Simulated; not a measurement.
How the high-frequency dielectric constant of Si₃N₄ (P31c, No. 159) moves with the method

No measured value is used here.

| level (code) | value |
|---|---|
| LDA | ___ |
| PBEsol | 4.33 |
| r²SCAN | 4.02 |

Q: Fill in the missing entries.

A: 
- LDA, value: 4.27

For crystals that are not cubic the mean over three axes is given.  LDA, PBEsol, r²SCAN: the relaxation kept the start's symmetry, and the relaxed cells have no imaginary phonon modes at Γ. Each level is taken at its own relaxed cell. Cutoffs and k meshes differ between the levels. The program's density-functional and Hartree–Fock values are scalar-relativistic unless marked +SOC, with PAW data made under PBE.
